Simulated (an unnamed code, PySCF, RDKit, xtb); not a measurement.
# Solving B2SiH4, step by step, part 2 of 2

Given the formula B2SiH4 and nothing else, which arrangement of the atoms is the most stable in the gas at 298.15 K, and what are its properties?

xtb, the unnamed code and PySCF; isolated molecules. The steps go on from the part before.

## (12) Density, orbitals and dipole (PBE0/def2-TZVPD)

input.yaml

```yaml
crystal:
  periodic: [false, false, false]
  atoms:
    - {symbol: B, position_ang: [0.434192, 0.961636, 0.357406]}
    - {symbol: B, position_ang: [-0.741279, 0.595492, -0.462020]}
    - {symbol: Si, position_ang: [0.084156, -1.032953, 0.415466]}
    - {symbol: H, position_ang: [-1.666053, 0.225511, -1.094435]}
    - {symbol: H, position_ang: [1.379634, 1.174028, 1.030505]}
    - {symbol: H, position_ang: [-0.765633, -2.160106, -0.040019]}
    - {symbol: H, position_ang: [1.151662, -1.562099, 1.298926]}
basis:
  gaussian:
    orbitals: def2-TZVPD
hamiltonian:
  xc: pbe0
output: {forces: true, orbitals: {seedname: orbitals}}
```

Launch:

```bash
dft run input.yaml --threads 2 --pin off --max-ram 4350MiB --events-out events.jsonl --progress --plain --runs-dir runs
```

The log of the run, shortened:

```text
Warning: RAYON_NUM_THREADS=2 ignored (pool sized by the plan → 2); use --threads N
Functional definition: PBE0
  name "PBE0"
[...]
830 factors; their error is unknown
[...]
mean field -9287.74154097 eV, -341.3182061735 hartree, gradient 2.7e-5 eV, S^2 0.000000; 0 other end points of the search recorded, 0 dependent functions left out
[...]
reference -9287.74157287 eV, -341.3182073455 hartree; 14, 14 occupied and 139, 139 virtual orbitals, 830 factors
Total energy: -9287.74157287 eV, -341.3182073455 hartree
Atom 0 at     0.434192     0.961636     0.357406 Å, force     0.003137     0.003973     0.002012 eV/Å
Atom 1 at    -0.741279     0.595492    -0.462020 Å, force    -0.004071     0.002049    -0.003674 eV/Å
Atom 2 at     0.084156    -1.032953     0.415466 Å, force     0.000723    -0.004315     0.001226 eV/Å
Atom 3 at    -1.666053     0.225511    -1.094435 Å, force    -0.003617    -0.001172    -0.002424 eV/Å
Atom 4 at     1.379634     1.174028     1.030505 Å, force     0.003643     0.001150     0.002448 eV/Å
Atom 5 at    -0.765633    -2.160106    -0.040019 Å, force    -0.001863    -0.001403    -0.001127 eV/Å
Atom 6 at     1.151662    -1.562099     1.298926 Å, force     0.002049    -0.000282     0.001539 eV/Å
Dipole moment:     0.042774    -0.325215     0.084053 e Å
```

It took 2.7 s on 2 threads of Arm Neoverse V1, shared host.

## (13) Frequencies after a tight-binding relaxation (GFN2-xTB)

start.xyz

```xyz
7
c151
B      0.434192     0.961636     0.357406
B     -0.741279     0.595492    -0.462020
Si     0.084156    -1.032953     0.415466
H     -1.666053     0.225511    -1.094435
H      1.379634     1.174028     1.030505
H     -0.765633    -2.160106    -0.040019
H      1.151662    -1.562099     1.298926
```

Launch:

```bash
xtb start.xyz --gfn 2 --ohess tight
```

The log of the run, shortened:

```text
* xtb version 6.7.1
[...]
          :  # basis functions                  22          :
[...]
          :  # electrons                        14          :
[...]
          :  Hamiltonian                  GFN2-xTB          :
[...]
          :  net charge                          0          :
          :  unpaired electrons                  0          :
[...]
   *** convergence criteria satisfied after 15 iterations ***
[...]
   *** GEOMETRY OPTIMIZATION CONVERGED AFTER 11 ITERATIONS ***
[...]
   *** convergence criteria satisfied after 3 iterations ***
[...]
         ::                     SUMMARY                     ::
         :::::::::::::::::::::::::::::::::::::::::::::::::::::
         :: total energy              -6.136543658662 Eh    ::
         :: gradient norm              0.000014262414 Eh/a0 ::
         :: HOMO-LUMO gap              2.301729636629 eV    ::
         ::.................................................::
         :: SCC energy                -6.220475231514 Eh    ::
         :: -> isotropic ES            0.038656999236 Eh    ::
         :: -> anisotropic ES          0.003685166472 Eh    ::
         :: -> anisotropic XC         -0.003798354296 Eh    ::
         :: -> dispersion             -0.003044203116 Eh    ::
         :: repulsion energy           0.083931572851 Eh    ::
         :: add. restraining           0.000000000000 Eh    ::
         :: total charge               0.000000000000 e     ::
         :::::::::::::::::::::::::::::::::::::::::::::::::::::
[...]
         7        2.0000           -0.3047315              -8.2922 (HOMO)
         8                         -0.2201442              -5.9904 (LUMO)
[...]
     #   Z          covCN         q      C6AA      α(0)
     1   5          2.851     0.033    20.853     7.625
     2   5          2.851     0.033    20.853     7.625
     3  14          3.688     0.405    99.617    19.119
     4   1          0.941    -0.105     5.730     3.742
     5   1          0.941    -0.105     5.730     3.742
     6   1          0.913    -0.131     6.778     4.072
     7   1          0.913    -0.131     6.778     4.072
[...]
          | TOTAL ENERGY               -6.136543658637 Eh   |
          | TOTAL ENTHALPY             -6.092411827650 Eh   |
          | TOTAL FREE ENERGY          -6.123828824690 Eh   |
          | GRADIENT NORM               0.000013977421 Eh/α |
[...]
```

## (14) Electronic excitations (TD-PBE0/def2-SVPD)

An in-house driver calls PySCF's response routines at TD-PBE0/def2-SVPD; it has no typed input.

The log of the run:

```text
coarse grid: 6280 points
cycle   1  E = -341.0619310435  dE =  1.880e-01  |g| = 3.690e-01  |ddm| = 4.816e+00
cycle   2  E = -340.9442265735  dE =  1.177e-01  |g| = 6.211e-01  |ddm| = 2.938e+00
cycle   3  E = -341.1183121094  dE = -1.741e-01  |g| = 3.754e-02  |ddm| = 1.666e+00
cycle   4  E = -341.1190059947  dE = -6.939e-04  |g| = 1.572e-02  |ddm| = 1.304e-01
cycle   5  E = -341.1191088260  dE = -1.028e-04  |g| = 3.441e-03  |ddm| = 3.983e-02
cycle   6  E = -341.1191139946  dE = -5.169e-06  |g| = 5.933e-04  |ddm| = 7.218e-03
final grid: 55832 points
cycle   7  E = -341.1647503862  dE = -1.218e-05  |g| = 2.443e-03  |ddm| = 9.201e-02
cycle   8  E = -341.1647479422  dE =  2.444e-06  |g| = 3.430e-03  |ddm| = 2.386e-02
cycle   9  E = -341.1647527870  dE = -4.845e-06  |g| = 4.694e-04  |ddm| = 1.161e-02
cycle  10  E = -341.1647528888  dE = -1.017e-07  |g| = 8.332e-05  |ddm| = 1.314e-03
cycle  11  E = -341.1647528912  dE = -2.436e-09  |g| = 2.168e-05  |ddm| = 2.335e-04
cycle  12  E = -341.1647528914  dE = -2.125e-10  |g| = 7.692e-06  |ddm| = 7.001e-05
converged SCF energy = -341.1647528914

Static polarisability (au): isotropic 65.225, principal 49.169 65.361 81.144

Singlet excitations
state   eV       nm        f      main configurations
  1   4.2934    288.8   0.00000   H->L+1 0.99
  2   4.4385    279.3   0.00185   H-1->L 0.99
  3   4.5908    270.1   0.12207   H->L 0.92
  4   5.3481    231.8   0.00119   H-1->L+1 0.70, H->L+3 0.29
  5   5.9330    209.0   0.05812   H->L+2 0.97
  6   6.4304    192.8   0.00000   H-1->L+3 0.97
  7   6.7150    184.6   0.00001   H-2->L 0.97
  8   6.7210    184.5   0.19341   H->L+4 0.97

Triplet excitations (Tamm-Dancoff, eV): 2.6625 3.7990 3.8359
```

The roots found:

```tsv
excited state	energy (eV)	strength
1	4.293	0.0000
2	4.439	0.0019
3	4.591	0.1221
4	5.348	0.0012
5	5.933	0.0581
6	6.430	0.0000
7	6.715	0.0000
8	6.721	0.1934
```

## (15) NMR shieldings (GIAO PBE0/pcSseg-1)

An in-house driver calls PySCF's response routines at GIAO PBE0/pcSseg-1; it has no typed input.

The log of the run:

```text
coarse grid: 6280 points
cycle   1  E = -341.1968724510  dE =  2.074e-01  |g| = 3.877e-01  |ddm| = 2.391e+00
cycle   2  E = -341.0778323138  dE =  1.190e-01  |g| = 6.417e-01  |ddm| = 1.347e+00
cycle   3  E = -341.2554420509  dE = -1.776e-01  |g| = 4.252e-02  |ddm| = 1.056e+00
cycle   4  E = -341.2562776203  dE = -8.356e-04  |g| = 1.660e-02  |ddm| = 8.219e-02
cycle   5  E = -341.2563766958  dE = -9.908e-05  |g| = 4.021e-03  |ddm| = 2.530e-02
cycle   6  E = -341.2563830948  dE = -6.399e-06  |g| = 5.824e-04  |ddm| = 6.171e-03
final grid: 55832 points
cycle   7  E = -341.2714996622  dE = -1.422e-05  |g| = 2.786e-03  |ddm| = 1.780e-02
cycle   8  E = -341.2714967181  dE =  2.944e-06  |g| = 3.760e-03  |ddm| = 7.289e-03
cycle   9  E = -341.2715023555  dE = -5.637e-06  |g| = 6.467e-04  |ddm| = 5.153e-03
cycle  10  E = -341.2715025110  dE = -1.554e-07  |g| = 1.084e-04  |ddm| = 9.549e-04
cycle  11  E = -341.2715025149  dE = -3.938e-09  |g| = 1.882e-05  |ddm| = 1.507e-04
cycle  12  E = -341.2715025150  dE = -1.264e-10  |g| = 8.381e-06  |ddm| = 3.468e-05
converged SCF energy = -341.2715025150

GIAO shielding tensors (ppm)
atom      isotropic    diamagn.    paramagn.     s11        s22        s33       span
  0 B       54.389     201.527    -147.138     25.436     63.420     74.311     48.875
  1 B       54.445     201.436    -146.991     25.494     63.546     74.294     48.799
  2 Si     162.267     882.143    -719.876   -260.535    317.071    430.265    690.800
  3 H       25.560      29.926      -4.366     24.550     25.073     27.058      2.508
  4 H       25.560      29.891      -4.330     24.548     25.074     27.059      2.511
  5 H       24.020      29.318      -5.298     19.307     23.844     28.910      9.603
  6 H       24.022      29.280      -5.259     19.310     23.844     28.911      9.602
```

Isotropic shieldings, averaged over atoms that the bond graph makes equivalent (absolute, not shifts):

```tsv
atoms	shielding (ppm)
B1, B2	54.4
Si3	162.3
H4, H5	25.56
H6, H7	24.02
```

## (16) The cation at the same geometry (PBE0/def2-TZVPD)

Changes to input.yaml since step 12:

```diff
@@ -11,6 +11,5 @@
 basis:
-  gaussian:
-    orbitals: def2-TZVPD
-hamiltonian:
-  xc: pbe0
-output: {forces: true, orbitals: {seedname: orbitals}}
+  gaussian: {orbitals: def2-TZVPD}
+total_charge: 1
+magnetization: {spin_polarized: true, initial_magnetization: 1}
+hamiltonian: {xc: {name: PBE0}}
```

Launch:

```bash
dft run input.yaml --threads 2 --pin off --max-ram 4350MiB --events-out events.jsonl --progress --plain --runs-dir runs
```

The log of the run:

```text
Warning: RAYON_NUM_THREADS=2 ignored (pool sized by the plan → 2); use --threads N
[... 2 set-up lines as earlier in the session ...]
  parameter a = 0.25
  parameter kappa = 0.804
  parameter beta = 0.06672455060314922
  exchange = (1 - a)*pbe_x(kappa = kappa, mu = beta*pi^2/3) + a*exact_x
  correlation = pbe_c(beta = beta)
830 factors; their error is unknown
mean field evaluation 1: about -9274.6554 eV, gradient 2.5e1 eV
mean field evaluation 2: about -9274.4584 eV, gradient 2.4e1 eV
mean field evaluation 4: about -9278.6935 eV, gradient 1.1e0 eV
mean field evaluation 8: about -9278.6992 eV, gradient 1.6e-1 eV
mean field evaluation 16: about -9278.6993 eV, gradient 6.6e-5 eV
mean field -9278.69927151 eV, -340.9859088996 hartree, gradient 2.4e-5 eV, S^2 0.753660; 2 other end points of the search recorded, 0 dependent functions left out
reference -9278.69930090 eV, -340.9859099799 hartree; 14, 13 occupied and 139, 140 virtual orbitals, 830 factors
Total energy: -9278.69930090 eV, -340.9859099799 hartree
```

Wall time 5.4 s (2 threads of Arm Neoverse V1, shared host).

Difference from the parent: 9.04 eV.

## (17) The anion at the same geometry (PBE0/def2-TZVPD)

Changes to input.yaml since step 16:

```diff
@@ -1 +1,3 @@
+basis:
+  gaussian: {orbitals: def2-TZVPD}
 crystal:
@@ -10,6 +12,5 @@
     - {symbol: H, position_ang: [1.151662, -1.562099, 1.298926]}
-basis:
-  gaussian: {orbitals: def2-TZVPD}
-total_charge: 1
 magnetization: {spin_polarized: true, initial_magnetization: 1}
+total_charge: -1
 hamiltonian: {xc: {name: PBE0}}
+scf: {lower_state_search: off}
```

Launch:

```bash
dft run input.yaml --threads 2 --pin off --max-ram 4350MiB --events-out events.jsonl --progress --plain --runs-dir runs
```

The log of the run, shortened:

```text
Warning: RAYON_NUM_THREADS=2 ignored (pool sized by the plan → 2); use --threads N
[... 2 set-up lines as earlier in the session ...]
[...]
830 factors; their error is unknown
[...]
mean field -9287.95069669 eV, -341.3258925043 hartree, gradient 1.7e-6 eV, S^2 0.755509; 0 other end points of the search recorded, 0 dependent functions left out
reference -9287.95073372 eV, -341.3258938649 hartree; 15, 14 occupied and 138, 139 virtual orbitals, 830 factors
Total energy: -9287.95073372 eV, -341.3258938649 hartree
Checks for a lower state left out: stability, starts, cluster_reference, orbital_swaps, neighbouring_geometries, increment
```

Wall time 10 s (2 threads of Arm Neoverse V1, shared host).

Parent less the species with the added electron: 0.21 eV.

## (18) The triplet at the same geometry (PBE0/def2-TZVPD)

Changes to input.yaml since step 17:

```diff
@@ -1,3 +1 @@
-basis:
-  gaussian: {orbitals: def2-TZVPD}
 crystal:
@@ -12,5 +10,10 @@
     - {symbol: H, position_ang: [1.151662, -1.562099, 1.298926]}
-magnetization: {spin_polarized: true, initial_magnetization: 1}
-total_charge: -1
-hamiltonian: {xc: {name: PBE0}}
-scf: {lower_state_search: off}
+basis:
+  gaussian:
+    orbitals: def2-TZVPD
+total_charge: 0
+magnetization:
+  spin_polarized: true
+  initial_magnetization: 2
+hamiltonian:
+  xc: {name: PBE0}
```

Launch:

```bash
dft run input.yaml --threads 2 --pin off --max-ram 4350MiB --events-out events.jsonl --progress --plain --runs-dir runs
```

The log of the run, shortened:

```text
Warning: RAYON_NUM_THREADS=2 ignored (pool sized by the plan → 2); use --threads N
[... 7 set-up lines as earlier in the session ...]
830 factors; their error is unknown
mean field evaluation 1: about -9280.1391 eV, gradient 2.4e1 eV
mean field evaluation 2: about -9279.0806 eV, gradient 2.8e1 eV
mean field evaluation 4: about -9285.0757 eV, gradient 1.1e0 eV
mean field evaluation 8: about -9285.0895 eV, gradient 3.2e-2 eV
mean field evaluation 16: about -9285.0908 eV, gradient 9.6e-4 eV
mean field -9285.09076284 eV, -341.2207918737 hartree, gradient 2.0e-5 eV, S^2 2.011659; 4 other end points of the search recorded, 0 dependent functions left out
reference -9285.09079773 eV, -341.2207931559 hartree; 15, 13 occupied and 138, 140 virtual orbitals, 830 factors
Total energy: -9285.09079773 eV, -341.2207931559 hartree
```

Run time: 6 s. Hardware: 2 threads of Arm Neoverse V1, shared host.

It lies 2.65 eV above the singlet.

## (19) Stability of the closed-shell solution (PBE0/def2-SVP)

mol.xyz

```xyz
7
B2H4Si
B      0.434192     0.961636     0.357406
B     -0.741279     0.595492    -0.462020
Si     0.084156    -1.032953     0.415466
H     -1.666053     0.225511    -1.094435
H      1.379634     1.174028     1.030505
H     -0.765633    -2.160106    -0.040019
H      1.151662    -1.562099     1.298926
```

calc.py

```python
from pyscf import gto, dft

mol = gto.Mole()
mol.atom = 'mol.xyz'
mol.charge = 0
mol.spin = 0
mol.max_memory = 3100
mol.basis = 'def2-svp'
mol.verbose = 3
mol.build()

mf = dft.RKS(mol)
mf.xc = 'pbe0'
mf = mf.density_fit(auxbasis='def2-universal-jkfit')
mf.max_cycle = 100
mf.grids.level = 3
mf.kernel()
if not mf.converged:
    mf = mf.newton().run(mf.mo_coeff, mf.mo_occ)

e_tot = mf.e_tot
print(f'total energy: {e_tot:.8f} hartree')
mo_i, mo_e, stable_i, stable_e = mf.stability(internal=True, external=True, return_status=True)
print('stable: internal', stable_i, 'external', stable_e)
```

Launch:

```bash
OMP_NUM_THREADS=2 python calc.py
```

The log of the run:

```text
converged SCF energy = -341.161090252682
total energy: -341.16109025 hartree
<class 'pyscf.df.df_jk.DFRKS'> wavefunction is stable in the internal stability analysis
<class 'pyscf.df.df_jk.DFRKS'> wavefunction is stable in the real -> complex stability analysis
<class 'pyscf.df.df_jk.DFRKS'> wavefunction is stable in the RHF/RKS -> UHF/UKS stability analysis
stable: internal True external True
```

## (20) Outcome

What follows sums up all 2 parts.

| quantity | value |
| --- | --- |
| lowest structure found | B1B[SiH2]1, singlet, C2v |
| next finalist | B[Si]B, singlet, 7.1 kcal/mol higher in G |
| share at equilibrium, among the finalists | 100.0 % |
| funnel | 34 starts, 14 minima at GFN2-xTB, 10 screening runs, 4 relaxed, 3 ranked |
| harmonic wavenumbers, lowest and highest (PBE0-D4/def2-TZVP) | 143 and 2804 cm⁻¹ |
| rotational constants, same geometry | 0.7606, 0.3301, 0.2302 cm⁻¹ |
| dipole moment (PBE0/def2-TZVPD) | 1.63 D |
| HOMO energy (PBE0/def2-TZVPD) | -7.02 eV |
| LUMO energy (PBE0/def2-TZVPD) | -1.94 eV |
| HOMO–LUMO gap (PBE0/def2-TZVPD) | 5.08 eV |
| lowest excitation (TD-PBE0/def2-SVPD) | 4.29 eV (f = 0.000) |
| strongest of the states computed, same level | 6.72 eV (f = 0.193) |
| lowest triplet excitation, same level, Tamm-Dancoff | 2.66 eV |
| vertical ionisation energy | 9.04 eV |
| vertical electron affinity | 0.21 eV |
| vertical triplet less singlet | +2.65 eV |

What this shows: `B1B[SiH2]1` comes out lowest. Among the finalists first place is clear (7.1 kcal/mol); structures outside the list aren't covered. r2SCAN-D4/def2-SVP, PBE0-D4/def2-TZVP and MP2/def2-TZVPP already put its bonding pattern lowest among the structures in one piece; GFN2-xTB and HF/def2-TZVPP favour the singlet B[Si]B; HF/STO-3G favours the singlet [BH2][BH2][Si] ‡ (c634, not a finalist). A large T1 diagnostic among the finalists warns that one reference determinant may not suffice. It concerns: the finalist B[Si]B (singlet); the finalist BB=[SiH2] (singlet). Lowest found is not proven lowest: the search is finite, and each finalist counts with one conformer. Patterns outside the rules of the enumeration were met only by chance. The lowest isomer need not be the one that is made and kept in a bottle, which depends on barriers.

‡ marks the bonded skeleton alone, with all bonds drawn single: no Lewis structure was assigned that passes a check against the bond lengths.
